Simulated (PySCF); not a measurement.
Point-charge models of `C#CCCN` against its computed dipole.

Coordinates (PBE0-D3(BJ)/def2-SVP, Å) and charges (e) from the PBE0/pcSseg-1 density (PySCF):

```tsv
atom	x	y	z	Mulliken	IAO	Hirshfeld	ESP-fitted
C1	2.172	-1.001	-0.551	-0.3713	-0.2614	-0.1304	-0.5803
C2	1.424	-0.173	-0.079	+0.1192	-0.0285	-0.0366	+0.1899
C3	0.492	0.801	0.476	-0.1733	-0.2720	-0.0528	-0.3318
C4	-0.955	0.545	0.051	-0.0765	-0.1275	-0.0201	+0.3611
N5	-1.417	-0.720	0.575	-0.4536	-0.5758	-0.2411	-0.9362
H6	2.845	-1.728	-0.967	+0.0645	+0.1983	+0.0912	+0.3412
H7	0.548	0.767	1.577	+0.1578	+0.1698	+0.0545	+0.1498
H8	0.798	1.814	0.164	+0.1531	+0.1630	+0.0574	+0.1166
H9	-1.578	1.353	0.470	+0.1204	+0.1381	+0.0432	+0.0261
H10	-1.012	0.642	-1.054	+0.1068	+0.1065	+0.0248	-0.0401
H11	-2.367	-0.910	0.268	+0.1716	+0.2442	+0.1116	+0.3498
H12	-0.836	-1.474	0.209	+0.1812	+0.2452	+0.0983	+0.3539
```

Task: Compute μ = Σ q r for each scheme (1 e·Å = 4.803 D) and compare with the dipole of the full density.

Result: The full density gives (-0.71, 0.25, -1.10) D, 1.33 D in size; dipole vectors point from the negative to the positive end.

```json
{"scheme": "Mulliken", "μx": "-2.26", "μy": "2.85", "μz": "0.42", "size (D)": "3.66", "share of the full size (%)": "275", "angle to the full dipole (°)": "68"}
{"scheme": "IAO", "μx": "-0.61", "μy": "0.71", "μz": "-0.71", "size (D)": "1.18", "share of the full size (%)": "89", "angle to the full dipole (°)": "27"}
{"scheme": "Hirshfeld", "μx": "-0.50", "μy": "0.35", "μz": "-0.18", "size (D)": "0.64", "share of the full size (%)": "48", "angle to the full dipole (°)": "41"}
{"scheme": "ESP-fitted", "μx": "-0.72", "μy": "0.29", "μz": "-1.08", "size (D)": "1.33", "share of the full size (%)": "100", "angle to the full dipole (°)": "2"}
```

Task: Which set comes closest?

Result: Length of the difference vector: ESP-fitted 0.04 D, IAO 0.61 D, Hirshfeld 0.94 D, Mulliken 3.38 D. Closest: ESP-fitted. The schemes that divide the density aren't constrained to reproduce the dipole.

Task: What is left for the Hirshfeld atoms' own dipoles?

Result: The shares of the density sum to the whole, so what Σ q r misses lies in dipoles about the nuclei. The atomic dipoles sum to (-0.71, 0.25, -1.10) − (-0.50, 0.35, -0.18) = (-0.21, -0.10, -0.92) D, 0.94 D in size.

Task: With the origin at the mean of the coordinates, (0.010, -0.007, 0.095) Å, which are the largest single terms, by size, of the Mulliken dipole along the direction of the full one?

Result: C1 +1.43, H7 -1.03, H10 +0.83, H11 +0.78, N5 -0.49 D; all 12 atoms together +1.39 D. The single terms depend on the origin, their sum doesn't.

Task: Give the size of the full dipole in other units.

Result: 1.33 D = 0.523 au = 0.277 e·Å = 4.43 × 10⁻³⁰ C·m.

The structure is a single PBE0-D3(BJ)/def2-SVP conformer in the gas phase; no vibrational or solvent corrections.

Shape of the structure used: `[CH:1]#[C:2][CH2:3][CH2:4][NH2:5]`: C2–C3–C4–N5 64°, H–N5–C4–C3 -178°, H–N5–C4–C3 -61°.

The PBE0/pcSseg-1 NMR shielding run behind this (12 atoms in its input) took 8.9 s (wall time) on one thread of Intel Xeon Platinum 8488C, with a peak memory of 0.54 GiB. The host was shared, so the time is rough.
